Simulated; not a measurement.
The input, for the program:

```yaml
crystal:
  periodic: [false, false, false]
  atoms:
    - {symbol: F, position_ang: [0.000000, -0.250506, 2.139158]}
    - {symbol: C, position_ang: [0.000000, 0.590237, 1.148055]}
    - {symbol: Ge, position_ang: [0.000000, -0.032075, -0.749305]}
basis:
  gaussian: {orbitals: 6-31G, point_charges: [{charge: 0.50, position_ang: [4.675, -0.227, -0.561]}]}
total_charge: 1
magnetization: {spin_polarized: true, initial_magnetization: 4}
hamiltonian: {xc: hf}
output: {forces: true, orbitals: {seedname: orbitals}}
```

```sh
$ dft run in.yaml --threads 1 --pin off --events-out ev --progress --plain --max-ram 2393MiB
```

The program prints:

```
452 factors; integrals over basis functions are off by at most 5.4e-4 eV
mean field evaluation 1: about -60177.6332 eV, gradient 3.4e1 eV
mean field evaluation 2: about -60177.7591 eV, gradient 3.3e1 eV
mean field evaluation 4: about -60183.9610 eV, gradient 4.2e0 eV
mean field evaluation 8: about -60184.3209 eV, gradient 6.3e-1 eV
mean field evaluation 16: about -60184.3430 eV, gradient 2.3e-5 eV
mean field evaluation 32: about -60184.3309 eV, gradient 2.0e-1 eV
mean field evaluation 64: about -60183.8577 eV, gradient 2.6e-1 eV
mean field evaluation 96: about -60184.3427 eV, gradient 7.4e-2 eV
mean field -60184.34304339 eV, -2211.7338124317 hartree, gradient 2.8e-5 eV, S^2 6.019560; 3 other end points of the search recorded, 0 dependent functions left out
the calculation of the forces begins
reference -60184.34304339 eV, -2211.7338124317 hartree; 25, 21 occupied and 22, 26 virtual orbitals, 452 factors
Total energy: -60184.34304339 eV, -2211.7338124317 hartree
Atom 0 at     0.000000    -0.250506     2.139158 Å, force     0.024734    -0.799908     1.114854 eV/Å
Atom 1 at     0.000000     0.590237     1.148055 Å, force    -0.035905     0.439311    -1.983622 eV/Å
Atom 2 at     0.000000    -0.032075    -0.749305 Å, force    -0.330553     0.380780     0.854294 eV/Å
Dipole moment:    -0.048405     0.092117    -0.813176 e Å
```

Forces (eV/Å):
```
F    0.025 -0.800  1.115
C   -0.036  0.439 -1.984
Ge  -0.331  0.381  0.854
```

Ran on 1 thread of Arm Neoverse V1, shared host: 1.5 s wall, 0.1 GiB peak host memory.
